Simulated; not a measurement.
A run for the program: R-PBE/def2-TZVPPD on H2O (SMILES O) with ghost functions, monomers drawn apart or pushed together. Files ending in .json are basis or fitting sets from the Basis Set Exchange.

Input:
```yaml
crystal:
  periodic: [false, false, false]
  atoms:
    - {symbol: O, position_ang: [0.26315868, -0.07788423, -0.54251780]}
    - {symbol: H, position_ang: [0.12421123, 0.00005789, 0.41181916]}
    - {symbol: H, position_ang: [1.14486876, 0.27479035, -0.69841306]}
basis:
  gaussian:
    orbitals: def2-TZVPPD.json
    ghost_atoms:
      - {symbol: P, position_ang: [-0.40528225, 0.12697316, 2.67164170]}
      - {symbol: H, position_ang: [0.23043511, -0.59010189, 3.71408218]}
      - {symbol: H, position_ang: [-0.53276221, 1.32227609, 3.41999882]}
      - {symbol: H, position_ang: [-1.70278542, -0.34214176, 2.98799170]}
hamiltonian:
  xc: {name: PBE}
scf: {lower_state_search: off}
```

Program output:

```
WARN dft: RAYON_NUM_THREADS=2 ignored (pool sized by the plan → 2); use --threads N
Functional definition: PBE
these checks for a lower state are left out or cut short: stability, starts, cluster_reference, orbital_swaps, neighbouring_geometries, increment
integrals: 0.06 GiB planned
769 factors; their error is unknown
mean field: 0.51 GiB planned
mean field evaluation 1: about -2072.8653 eV, gradient 6.0e1 eV
mean field evaluation 2: about -2042.6926 eV, gradient 1.3e2 eV
mean field evaluation 4: about -2078.5058 eV, gradient 1.2e0 eV
mean field evaluation 8: about -2078.5041 eV, gradient 2.3e-1 eV
mean field -2078.50419086 eV, -76.3836201533 hartree, gradient 4.8e-6 eV, S^2 0.000000; 0 other end points of the search recorded, 0 dependent functions left out
reference -2078.50423023 eV, -76.3836216002 hartree; 5, 5 occupied and 168, 168 virtual orbitals, 769 factors
Total energy: -2078.50423023 eV, -76.3836216002 hartree
Checks for a lower state left out: stability, starts, cluster_reference, orbital_swaps, neighbouring_geometries, increment
```

The run converged.

Cost: roughly 1.1 core-seconds.
